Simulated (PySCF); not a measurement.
ClH. Atoms are numbered in the order given.

```xyz
2

Cl     0.0000     0.0000    -0.0713
H      0.0000     0.0000     1.2113
```
Charge 0, spin multiplicity 1.

The structure is a stationary point at B3LYP-D3(BJ)/def2-TZVPD.

Computed with CAM-B3LYP/def2-TZVPD (PySCF).

ESP charges are fitted to the potential on shells at 1.4 to 2.0 van der Waals radii. Atomic charges (e):

```csv
atom,IAO,meta-Löwdin,ESP fit
Cl1,?,-0.21,-0.23
H2,?,0.21,0.23
```

### Question
Fill in the missing entries. (An estimate is asked for; the answer gives what the named calculation found.)

### Answer

- Cl1, IAO: -0.21
- H2, IAO: 0.21
